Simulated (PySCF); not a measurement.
Symmetry of computed structures. Level of theory: PBE0-D3(BJ)/def2-SVP geometry optimisation, gas phase (PySCF 2.14.0). The symmetry is that of the one conformer found, every atom within 0.08 Å of its image; none is proved a minimum here. The geometries of the anions come from a basis without diffuse functions.

(1) Point group, rotor type and polarity of `[CH2:1]=[C:2]1[CH2:3][C@H:4]1[C:5](=[O:6])[O-:7]` (charge -1) with C3–C4–C5–O6 -167°?

(2) What symmetry has `N#Cc1ccc(C=O)cc1` (4-cyanobenzaldehyde radical anion) [SMILES of the parent framework; charge -1 and doublet state]?

(3) Point group, rotor type and polarity of `[CH3:1][N:2]([CH3:3])[Si@H:4]([OH:5])[As:6]([SiH3:7])[SiH3:8]` with C1–N2–Si4–O5 -54°, N2–Si4–O5–H -55°, N2–Si4–As6–Si7 -98°?

(4) What symmetry has `[H]/[N:1]=[CH:2]\[c:3]1[cH:4][cH:5][c:6]([Br:7])[cH:8][cH:9]1` with N1–C2–C3–C4 0°?

(5) `[CH3:1][SiH2:2][I:3]`: symmetry, top, dipole?

Results:

(1) C1; near-prolate asymmetric top; symmetry number 1; this conformer is chiral (no improper operation); dipole about the centre of mass 5.45 D.

(2) Cs; near-prolate asymmetric top; symmetry number 1; 2 operations, which sort the 15 atoms into 15 sets; dipole about the centre of mass 1.47 D, in the ab plane, which is the mirror; heavy atoms equivalent by symmetry: none.

(3) C1; asymmetric top; symmetry number 1; this conformer is chiral (no improper operation); dipole 1.95 D; A, B, C = 1200, 609.3, 483.6 MHz.

(4) Cs; near-prolate asymmetric top; symmetry number 1; 2 operations, which sort the 15 atoms into 15 sets; dipole 1.37 D, in the ab plane, which is the mirror; A, B, C = 5031, 463.5, 424.4 MHz; heavy atoms equivalent by symmetry: none.

(5) Cs; near-prolate asymmetric top; symmetry number 1; 2 operations, which sort the 8 atoms into 6 sets; dipole 2.05 D, in the ab plane, which is the mirror; A, B, C = 14535, 1870, 1708 MHz; heavy atoms equivalent by symmetry: none.

Cost: 5 timed runs behind this (PBE0-D3(BJ)/def2-SVP geometry optimisation; inputs of 8 to 22 atoms) needed 12 s to 7.1 min of wall time each (median 1.7 min), on one thread of Intel Xeon Platinum 8375C (where recorded). Some hosts were shared with other jobs.
